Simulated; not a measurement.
Frontier orbitals of C6H8 (`CC=C=C=CC`).

```xyz
14

C     2.6057   -1.5571    0.3012
C     1.8255   -0.5164   -0.4315
C     0.5943   -0.1619   -0.1414
C    -0.5912    0.1683    0.1470
C    -1.8240    0.5196    0.4344
C    -2.6065    1.5555   -0.3026
H     2.0256   -1.9871    1.1172
H     2.9061   -2.3634   -0.3758
H     3.5264   -1.1318    0.7137
H     2.3204   -0.0227   -1.2664
H    -2.3197    0.0239    1.2675
H    -3.5198    1.1232   -0.7241
H    -2.0231    1.9922   -1.1126
H    -2.9199    2.3576    0.3735
```

Charge 0, multiplicity 1. All single points use the PBE0-D4/def2-TZVP geometry. It is a higher conformer; a search finds a lower one. Basis def2-TZVPP.

| functional | HOMO (eV) | LUMO (eV) | gap (eV) |
| --- | --- | --- | --- |
| PBE | -5.39 | -1.90 | 3.49 |
| revPBE | -5.33 | -1.83 | 3.50 |
| PBE0 | -6.35 | -1.07 | 5.28 |
| r2SCANh | -5.89 | -1.46 | 4.43 |
| r2SCAN0 | -6.45 | -1.00 | 5.45 |
| CAM-B3LYP | -7.53 | 0.00 | 7.53 |
| ωB97M-V | -8.35 | 0.92 | 9.27 |
| HF | -8.39 | 2.58 | 10.97 |

Against PBE, PBE0 changes HOMO and LUMO by −0.96 and +0.84 eV, ωB97M-V by −2.96 and +2.82 eV. A gap of 3.49 eV thus becomes 9.27 eV for the same molecule, so an orbital gap means little without its functional. A positive LUMO is unbound and depends on the basis.

Wall times of runs on this molecule (14 atoms): PBE0-D4/def2-TZVPP single point, 3.5 s; B97M-V/def2-TZVPP single point, 11 s; wB97M-V/def2-TZVPP single point, 14 s; PBE0-D4/def2-TZVP relaxation, 27 s; PBE0-D4/def2-TZVP vibrational analysis, 4.1 min. They ran on 4 threads of Arm Neoverse V1. The hosts were shared, and the program was a development build.
